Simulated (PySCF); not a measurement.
Species: C₅H₂N (charge +1).
Bonds: C1–C2 (triple), C2–C3, C3–C4 (triple), C4–C5, C5–N6 (triple). Hydrogens: H7 on C1; H8 on N6.

Method: MP2 and CCSD/aug-cc-pVDZ in PySCF, restricted Hartree–Fock reference, frozen core, non-relativistic, gas phase, PBE0-D3(BJ)/def2-SVP geometry.

E(HF) = -244.54968 Eh.

(1) How large is the problem?

(2) What are the MP2 and CCSD correlation energies?

(3) What is the T1 diagnostic?

Answers

(1) 156 basis functions and 38 electrons; 6 orbitals frozen, which leaves o = 13 correlated occupied and v = 137 virtual orbitals. That is o·v = 1781 singles and o·v(o·v + 1)/2 = 1586871 distinct closed-shell doubles amplitudes before symmetry; the costliest CCSD step grows as o²v⁴ = 6.0 × 10^10.

(2) MP2 -0.7959 Eh and CCSD -0.8017 Eh, which gives totals of -245.34561 and -245.35138 Eh. That is 0.839 eV for each correlated electron at CCSD (2105 kJ/mol in all, 0.327 % of the total energy); MP2 gives 99.3 % of the CCSD value.

(3) 0.0162, below the customary warning level of 0.02. It is the norm of the spatial-orbital singles amplitudes over the root of the number of correlated electrons, so the norm is 0.083.

Connected triples and the basis-set limit are missing.

The job also held the EOM ionisation roots. On Arm Neoverse V2, one thread, shared host with 96 logical CPUs at a one-minute load of 31, this took 4.4 min and 2.9 GiB of memory at its peak.
